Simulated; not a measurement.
**Nudged elastic band run: C$_{3}$H$_{5}$N**

The input (input.yaml):

```yaml
crystal:
  periodic: [false, false, false]
  atoms:
    - { symbol: C, position_ang: [-0.376095, 1.046017, 0.046497] }
    - { symbol: C, position_ang: [0.328921, -0.202194, -0.414282] }
    - { symbol: C, position_ang: [0.415896, -1.413178, 0.383305] }
    - { symbol: "N", position_ang: [-0.4859, -1.535554, -0.494985] }
    - { symbol: H, position_ang: [-0.923354, 1.519981, -0.783509] }
    - { symbol: H, position_ang: [-1.096519, 0.825074, 0.846741] }
    - { symbol: H, position_ang: [0.345141, 1.784061, 0.433394] }
    - { symbol: H, position_ang: [1.042083, -0.068514, -1.236473] }
    - { symbol: H, position_ang: [0.838127, -2.001992, 1.202212] }
basis:
  gaussian: { orbitals: def2-mTZVP }
hamiltonian:
  xc: pbe
neb:
  order_check: false
  images: 7
  f_tol: 0.05
  max_iterations: 60
  initial_path: idpp
  final_atoms:
    - { symbol: C, position_ang: [-0.38469384, 1.04259389, 0.05553264] }
    - { symbol: C, position_ang: [0.49703024, -0.1435457, -0.23396334] }
    - { symbol: C, position_ang: [0.21885513, -1.48507614, 0.24902693] }
    - { symbol: "N", position_ang: [-0.12379618, -1.37922723, -0.96387937] }
    - { symbol: H, position_ang: [-1.39863938, 0.7266347, 0.33948541] }
    - { symbol: H, position_ang: [0.02736246, 1.64541061, 0.88131044] }
    - { symbol: H, position_ang: [-0.4660652, 1.69803955, -0.82609319] }
    - { symbol: H, position_ang: [1.51902002, 0.09315947, -0.5539563] }
    - { symbol: H, position_ang: [0.19922675, -2.24428814, 1.03543676] }
```

Run as:

```bash
$ dft run input.yaml --threads 1 --pin off --max-ram 2048MiB --backend cpu --events-out ev --progress --plain --runs-dir out
```

Output, in part (warnings, iteration lines, the closing report on the highest movable image, with atoms numbered from 0):

```
NEB end point (image 0): max|allowed force component| = 1.011e-2 eV/Å (the criterion of neb.relax_end_points is 1.000e-2)
NEB end point (image 8): max|allowed force component| = 8.081e-3 eV/Å (the criterion of neb.relax_end_points is 1.000e-2)
NEB iter   1: max|band force component| = 4.548e-1 eV/Å  barrier→ = 0.0736 eV  barrier← = 0.0736 eV  CI = image 4  Δτ_max = 0.0436 Å  (269 SCF iters)
NEB iter   2: max|band force component| = 3.195e-1 eV/Å  barrier→ = 0.0566 eV  barrier← = 0.0566 eV  CI = image 4  Δτ_max = 0.0270 Å  (227 SCF iters)
NEB iter   3: max|band force component| = 7.184e-2 eV/Å  barrier→ = 0.0530 eV  barrier← = 0.0530 eV  CI = image 4  Δτ_max = 0.0025 Å  (228 SCF iters)
NEB iter   4: max|band force component| = 1.933e-2 eV/Å  barrier→ = 0.0529 eV  barrier← = 0.0529 eV  CI = image 4  Δτ_max = 0.0000 Å  (594 SCF iters)
Total energy: -4675.60844262 eV, -171.8254410250 hartree
Atom 0 at    -0.317521     1.054208     0.145881 Å, force    -0.003273    -0.002646    -0.001990 eV/Å
Atom 1 at     0.484653    -0.154666    -0.286084 Å, force    -0.005209    -0.008783    -0.003467 eV/Å
Atom 2 at     0.164660    -1.501232     0.155876 Å, force    -0.007198    -0.013463     0.001266 eV/Å
Atom 3 at    -0.279876    -1.313458    -1.012263 Å, force     0.006712     0.019336     0.001327 eV/Å
Atom 4 at    -1.237351     1.137557    -0.454023 Å, force     0.000625     0.002089     0.001762 eV/Å
Atom 5 at    -0.617624     1.002773     1.204112 Å, force     0.000195     0.001443    -0.001814 eV/Å
Atom 6 at     0.258565     1.979723     0.005868 Å, force     0.000199    -0.003686    -0.000518 eV/Å
Atom 7 at     1.483398     0.036295    -0.692093 Å, force     0.001853     0.001043    -0.000570 eV/Å
Atom 8 at     0.149396    -2.287500     0.915628 Å, force     0.006096     0.004665     0.004005 eV/Å
Dipole moment:     0.165502     0.076339     0.397392 e Å
```

The run converged. A vibrational analysis at the climbing image gives one clearly imaginary mode, 147i cm⁻¹: a first-order saddle point.

Final band (atoms are numbered from 1 in the order of the input):

| image | path coordinate (Å) | energy (eV) | dihedral H5–C1–C2–N4 (°) |
| --- | --- | --- | --- |
| 0 | 0.00 | 0.000 | -83 |
| 1 | 0.38 | 0.008 | -68 |
| 2 | 0.77 | 0.027 | -53 |
| 3 | 1.15 | 0.045 | -38 |
| 4 | 1.54 | 0.053 | -23 |
| 5 | 1.92 | 0.045 | -8 |
| 6 | 2.29 | 0.027 | 7 |
| 7 | 2.67 | 0.008 | 23 |
| 8 | 3.05 | 0.000 | 38 |

Time of the run: 87 s on 1 thread of Arm Neoverse V1 (shared host), peak memory 0.15 GiB.
